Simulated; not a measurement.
The input (input.yaml):

```yaml
crystal:
  periodic: [false, false, false]
  atoms:
    - { symbol: C, position_ang: [-0.395231, 1.033111, -1.814653] }
    - { symbol: C, position_ang: [-0.059859, 0.624038, -0.716082] }
    - { symbol: C, position_ang: [0.44536, 0.112699, 0.55367] }
    - { symbol: C, position_ang: [-0.233224, -0.814892, 1.289597] }
    - { symbol: H, position_ang: [-0.70923, 1.385538, -2.780762] }
    - { symbol: H, position_ang: [0.568247, -0.497029, -0.612788] }
    - { symbol: H, position_ang: [1.386328, 0.547261, 0.887991] }
    - { symbol: H, position_ang: [0.145823, -1.111302, 2.263797] }
    - { symbol: H, position_ang: [-1.148215, -1.279427, 0.92923] }
total_charge: 1
basis:
  gaussian: { orbitals: "6-31G*" }
hamiltonian:
  xc: pbe0
  dispersion: d4
md:
  timestep: 0.5
  n_steps: 200
  ensemble: nve
  temperature: 300.0
  initial_velocities: maxwell_boltzmann
  seed: 8988
```

Run as:

```bash
$ dft run input.yaml --threads 1 --pin off --max-ram 2048MiB --backend cpu --events-out ev --progress --plain --runs-dir out
```

Hardware: 1 thread of Arm Neoverse V1, on a shared host.

Problem. Roughly how long does this run take, and how much memory?

Solution. 7 min, with a peak of 0.12 GiB, for 201 ionic steps.
